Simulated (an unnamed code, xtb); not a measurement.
**CH3FOS2: 9 structures ranked**

9 gas-phase structures of CH3FOS2, found in a search over its isomers (lower ones may exist). Each was relaxed with GFN2-xTB; where two conformers were screened, the lower at r2SCAN-D4/def2-SVP is listed:

A. `O[C@H](F)SS`, a singlet
B. `COSSF`, a singlet
C. `OCSSF`, a singlet
D. `O=[S@@](F)CS`, a singlet
E. `OC[S@](F)=S`, a singlet
F. `OSSCF`, a singlet
G. `FCOSS`, a singlet
H. `CO[S@](F)=S`, a singlet
I. `CS[S@](=O)F`, a singlet

Question: Which do you expect lowest at r2SCAN-D4/def2-SVP, and how would the others follow?

Answer: Calculated order at r2SCAN-D4/def2-SVP: A (0.000), G (0.848), F (0.919), C (0.956), E (1.223), I (1.233), D (1.475), B (1.544), H (1.608) eV. Less than 1 kcal/mol parts F and C; E and I, so the order within those pairs means little.

Energies above the lowest of each column, in eV; the last columns are at PBE-D3(BJ)/def2-SVP geometries and were run for some of them only (a dash: not run or not comparable):

| structure | GFN2-xTB | HF/STO-3G | r2SCAN-D4/def2-SVP | PBE-D3(BJ)/def2-SVP | CCSD(T)/def2-SVP + ΔMP2/def2-TZVPP |
| --- | --- | --- | --- | --- | --- |
| A | 0.408 | 0.000 | 0.000 | 0.000 | 0.000 |
| G | 0.572 | 0.392 | 0.848 | 0.808 | 0.713 |
| F | 0.821 | 0.555 | 0.919 | – | – |
| C | 0.679 | 0.960 | 0.956 | – | – |
| E | 0.925 | 3.962 | 1.223 | – | – |
| I | 0.000 | 4.867 | 1.233 | – | – |
| D | 0.784 | 5.450 | 1.475 | – | – |
| B | 0.685 | 1.239 | 1.544 | – | – |
| H | 0.364 | 4.242 | 1.608 | – | – |

CCSD(T)/def2-SVP + ΔMP2/def2-TZVPP puts A lowest of those it was run on; GFN2-xTB picks I. Some further structures that were screened fall inside this span and aren't listed. Flexible structures stand in one conformer each, not always the lowest. Frequencies (PBE-D3(BJ)/def2-SVP) were run for A, G alone. ΔMP2 is the change of the MP2 energy from the smaller to the larger basis.

Over these structures GFN2-xTB departs from r2SCAN-D4/def2-SVP by 0.444 eV on average once a common shift is removed. The r2SCAN-D4/def2-SVP energy: about 2.9 s on a shared host (unnamed code).

Hardware for the timed runs behind this: one thread of Arm Neoverse V2. The machines were shared with other jobs. The unnamed code was a development build.
